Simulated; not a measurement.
# HN (imidogen): UB2PLYP/aug-cc-pVTZ

What is the vertical electron affinity of HN (imidogen) at UB2PLYP/aug-cc-pVTZ? 

Program for the calculation: unnamed code.

## 1. Starting point

HN has 2 atoms, charge 0, and is taken as a triplet. As SMILES, `[NH]`. Geometry: the measured bond length.

Bond lengths: N1–H2 1.036 Å.

## 2. A single-point energy at UB2PLYP/aug-cc-pVTZ

File molecule.yaml:

```yaml
crystal:
  periodic: [false, false, false]
  atoms:
    - {symbol: "N", position_ang: [0.000000, 0.000000, 0.000000]}
    - {symbol: H, position_ang: [0.000000, 0.000000, 1.036210]}
basis:
  gaussian:
    orbitals: aug-cc-pVTZ
magnetization:
  spin_polarized: true
  initial_magnetization: 2
hamiltonian:
  xc: {name: B2PLYP}
correlation:
  frozen_orbitals: {H: 0, "N": 1}
accuracy: high
output: {orbitals: {seedname: orbitals}}
```

Started as:

```sh
$ dft run molecule.yaml --threads 1 --pin off --max-ram 3480MiB --events-out events.jsonl --progress --plain --runs-dir runs
```

Output:

```text
Warning: RAYON_NUM_THREADS=1 ignored (pool sized by the plan → 1); use --threads N
Functional definition: B2PLYP
  name "B2PLYP"
  parameter a = 0.53
  parameter c = 0.27
  exchange = (1 - a)*b88_x + a*exact_x
  correlation = (1 - c)*lyp_c + c*(mp2_os + mp2_ss)
897 factors; integrals over basis functions are off by at most 3.1e-9 eV
mean field evaluation 1: about -1500.4419 eV, gradient 1.1e1 eV
mean field evaluation 2: about -1500.4418 eV, gradient 1.1e1 eV
mean field evaluation 4: about -1500.8962 eV, gradient 8.7e-1 eV
mean field evaluation 8: about -1500.9003 eV, gradient 5.4e-3 eV
mean field evaluation 16: about -1500.9003 eV, gradient 1.2e-6 eV
mean field -1500.90033371 eV, -55.1570699169 hartree, gradient 2.8e-8 eV, S^2 2.008733; 0 other end points of the search recorded, 0 dependent functions left out
1 core orbitals not correlated: weight in the atoms' cores, before any rotation towards them, 1.000 or more for the frozen orbitals, at most 0.000 for the correlated occupied ones
reference -1500.90035242 eV, -55.1570706046 hartree; 4, 2 occupied and 64, 66 virtual orbitals, 897 factors
second order -4.56718772 eV of doubles, -0.00000000 eV of singles
Total energy: -1502.13349310 eV, -55.2023876889 hartree
```

Run time: 1.9 s. Hardware: 1 thread of Arm Neoverse V1, shared host; peak memory 0.13 GiB.

## 3. The doublet anion

File in.yaml:

```yaml
crystal:
  periodic: [false, false, false]
  atoms:
    - symbol: N
      position_ang: [0.000000, 0.000000, 0.000000]
    - symbol: H
      position_ang: [0.000000, 0.000000, 1.036210]
basis:
  gaussian:
    orbitals: aug-cc-pVTZ
total_charge: -1
magnetization:
  spin_polarized: true
  initial_magnetization: 1
hamiltonian:
  xc: {name: B2PLYP}
correlation:
  frozen_orbitals: {H: 0, "N": 1}
accuracy: high
output: {orbitals: {seedname: orbitals}}
```

Started as:

```sh
$ dft run in.yaml --threads 1 --pin off --max-ram 3480MiB --events-out events.jsonl --progress --plain --runs-dir runs
```

Output:

```text
Warning: RAYON_NUM_THREADS=1 ignored (pool sized by the plan → 1); use --threads N
[... 6 set-up lines as earlier in the session ...]
897 factors; integrals over basis functions are off by at most 3.1e-9 eV
mean field evaluation 1: about -1494.0997 eV, gradient 3.0e1 eV
mean field evaluation 2: about -1494.0130 eV, gradient 3.0e1 eV
mean field evaluation 4: about -1499.5592 eV, gradient 1.4e1 eV
mean field evaluation 8: about -1500.6136 eV, gradient 3.4e-1 eV
mean field evaluation 16: about -1500.6183 eV, gradient 9.5e-4 eV
mean field evaluation 32: about -1500.1502 eV, gradient 1.5e-2 eV
mean field evaluation 64: about -1500.5611 eV, gradient 2.7e0 eV
mean field -1500.61825961 eV, -55.1467038850 hartree, gradient 7.1e-8 eV, S^2 0.765242; 7 other end points of the search recorded, 0 dependent functions left out
1 core orbitals not correlated: weight in the atoms' cores, before any rotation towards them, 1.000 or more for the frozen orbitals, at most 0.000 for the correlated occupied ones
reference -1500.61827498 eV, -55.1467044500 hartree; 4, 3 occupied and 64, 65 virtual orbitals, 897 factors
second order -6.90625246 eV of doubles, -0.00000000 eV of singles
Total energy: -1502.48296315 eV, -55.2152304761 hartree
```

Wall time 5.4 s (1 thread of Arm Neoverse V1, shared host); peak memory 0.15 GiB.

## 4. Summary of results

Level: UB2PLYP/aug-cc-pVTZ, 1 core orbital frozen.

| quantity | value |
| --- | --- |
| triplet HN: total energy | -55.20239 Eh |
| triplet HN: HOMO energy (SCF part's orbitals) (highest over α and β) | -11.56 eV |
| triplet HN: LUMO energy (SCF part's orbitals) (lowest over α and β) | -0.81 eV |
| triplet HN: ⟨S²⟩ | 2.009 |
| doublet anion: total energy | -55.21523 Eh |
| doublet anion: HOMO energy (SCF part's orbitals) (highest over α and β) | 1.00 eV |
| doublet anion: LUMO energy (SCF part's orbitals) (lowest over α and β) | 4.03 eV |
| doublet anion: ⟨S²⟩ | 0.765 |
| vertical electron affinity (to the doublet anion) | 0.349 eV |

In words: At fixed nuclei the extra electron is bound by 0.35 eV (33.7 kJ/mol). The HOMO of this anion lies above zero, so its frontier levels hang on the basis. 
